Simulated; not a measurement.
## OH⁻ ··· OCS

The pair of OH⁻ (SMILES [OH-], atoms 1–2) and OCS (SMILES O=C=S, atoms 3–5), both closed shells, in one local arrangement (a lower one may exist), relaxed at PBE0-D4/def2-TZVPD:

| atom | x (Å) | y (Å) | z (Å) |
| --- | --- | --- | --- |
| O1 | 0.2723 | 0.3197 | -2.1276 |
| H2 | -0.4493 | -0.2401 | -2.4319 |
| O3 | -0.2656 | -0.3444 | 2.7484 |
| C4 | 0.0798 | -0.0174 | 1.6718 |
| S5 | 0.3629 | 0.2821 | 0.1394 |

Basis: def2-TZVPPD, with def2-QZVPPD for the basis limit; cores frozen in the correlated methods. B3LYP uses VWN-RPA correlation. Extrapolation: Hartree–Fock as exp(−7.88 √X), correlation as X^−2.97. Interaction energies count from these two fragments, frozen as in the pair, with the counterpoise correction; negative means bound.

Q: What is the interaction energy by CCSD(T) at an estimated basis limit (MP2 extrapolated from triple and quadruple zeta, plus CCSD(T) − MP2 in triple zeta)? (Judge from chemistry; the value comes from the calculation.)

A: Computed: -18.76 kcal/mol. Hartree–Fock alone gives -12.49 kcal/mol at the basis limit. It counts from the two fragments frozen as in the pair.

The same quantity by other methods in triple zeta, and each one's difference from that estimate:
```
   method  E_int (kcal/mol)  difference
   PBE-D4            -23.83       -5.07
revPBE-D4            -22.00       -3.25
  BLYP-D4            -21.04       -2.28
r2SCAN-D4            -23.58       -4.82
   B97M-V            -20.56       -1.80
  PBE0-D4            -22.52       -3.76
 B3LYP-D4            -20.76       -2.00
 HSE06-D4            -22.72       -3.96
  wB97X-V            -18.11        0.65
  wB97M-V            -18.83       -0.08
   B2PLYP            -18.38        0.37
       HF            -12.25        6.51
      MP2            -16.59        2.17
     CCSD            -15.20        3.56
  CCSD(T)            -16.45        2.31
```
Differences are method less estimate.

Q: Which atoms make the shortest contact between the fragments?

A: O1 and S5, 2.27 Å apart.

Energy to bend the free fragments (PBE0-D4 minima) into their shapes in the pair, CCSD(T)/def2-TZVPPD: OH⁻ 0.00 kcal/mol; OCS 1.33 kcal/mol. This must be added to the interaction energy to get the binding energy from relaxed fragments.

Basis-set superposition shift (counterpoise-corrected less uncorrected): CCSD(T) 0.98; MP2 0.96; HF 0.05; PBE0-D4 0.20; wB97M-V 0.13 kcal/mol.

The T1 diagnostic stays at or below 0.026.

For scale, one of the runs: CCSD(T)/def2-TZVPPD, 185 basis functions, launched by `dft run in.yaml --threads 2 --pin off --events-out ev --progress --plain --max-ram 5222MiB`. Hardware: 2 CPU threads of an Intel Xeon Platinum 8375C, shared host. Wall time 31 s; peak host memory 1.9 GiB.
